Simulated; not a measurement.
Compare A (`CCNCO`) with its isomer B (`CN(C)CO`).

Program: an electronic-structure code. Geometries: PBE0-D4/def2-TZVP. ΔE: electronic, gas phase. CCSD(T)/CBS is the MP2 limit (def2-TZVPP, def2-QZVPP) plus CCSD(T) − MP2 in def2-TZVPP, frozen cores. Functionals use def2-TZVPP. One conformer a species, not always the lowest.

A:

Z-matrix (Å, degrees):
```
C
C 1 1.523
H 1 1.093 2 110.9
H 1 1.093 2 111.6 3 -120.0
H 1 1.094 2 110.9 3 119.7
N 2 1.450 1 115.9 3 -178.1
H 2 1.096 1 109.6 3 60.0
H 2 1.094 1 109.6 3 -56.1
C 6 1.438 2 115.8 1 -64.2
H 6 1.013 2 110.9 1 62.4
O 9 1.401 6 110.4 2 -162.2
H 9 1.101 6 107.0 2 -40.2
H 9 1.098 6 114.9 2 79.3
H 11 0.963 9 106.0 6 44.2
```

B:

Z-matrix (Å, degrees):
```
C
N 1 1.447
H 1 1.090 2 109.6
H 1 1.092 2 109.9 3 119.2
H 1 1.105 2 112.3 3 -120.4
C 2 1.443 1 111.8 3 178.4
C 2 1.439 1 112.2 3 51.1
H 6 1.092 2 110.1 1 177.0
H 6 1.092 2 109.6 1 58.3
H 6 1.105 2 113.2 1 -61.8
O 7 1.400 2 111.6 1 -68.4
H 7 1.099 2 107.4 1 168.9
H 7 1.103 2 112.8 1 49.8
H 11 0.963 7 106.5 2 -51.7
```

Which isomer does CCSD(T)/CBS put lower? Give the gap. (Best estimate.)

The calculation gave: A, by 5.1 kcal/mol.

Give E(B) − E(A) in kcal/mol with HF/def2-TZVPP, CCSD(T)/def2-TZVPP, PBE0-D4, MP2/def2-TZVPP, B2PLYP, LDA (SPW92), PBE-D4. (Estimate.)

The calculation gave: HF/def2-TZVPP 5.7, CCSD(T)/def2-TZVPP 4.7, PBE0-D4 5.1, MP2/def2-TZVPP 4.5, B2PLYP 4.9, LDA (SPW92) 3.9, PBE-D4 4.8. None reverses the order clearly.

Does the order hold for the free energy at 298.15 K (harmonic terms from PBE0-D4)? (Estimate.)

The calculation gave: Yes: G(B) − G(A) = +5.0 kcal/mol, for one conformer each.

Largest T1 diagnostic: 0.010.

At CCSD(T), def2-SVP lies −1.3 kcal/mol from the extrapolated value and def2-TZVPP −0.4 kcal/mol. Leaving LDA and LC-ωPBE aside and taking each functional with its dispersion term where it has one, the values, not all of them listed here, spread over 0.8 kcal/mol, from BLYP-D4 to HSE06-D4. LDA lies −1.3 kcal/mol from PBE without D4.

Wall times of runs on species here (14 atoms): BLYP-D4/def2-TZVPP single point (2 runs), 2.2 to 2.3 s each; LC-wPBE/def2-TZVPP single point (2 runs), 2.7 to 3.2 s each; PBE0-D4/def2-TZVPP single point (2 runs), 2.8 to 4.7 s each; PBE0-D4/def2-TZVP relaxation (2 runs), 22 to 26 s each; MP2/def2-QZVPP single point (2 runs), 35 to 36 s each; CCSD(T)/def2-TZVPP single point (2 runs), 2.9 to 4.4 min each. They ran on 4 threads of Arm Neoverse V2 or Intel Xeon Platinum 8259CL. The hosts were shared, so the times are rough. The program was a development build.
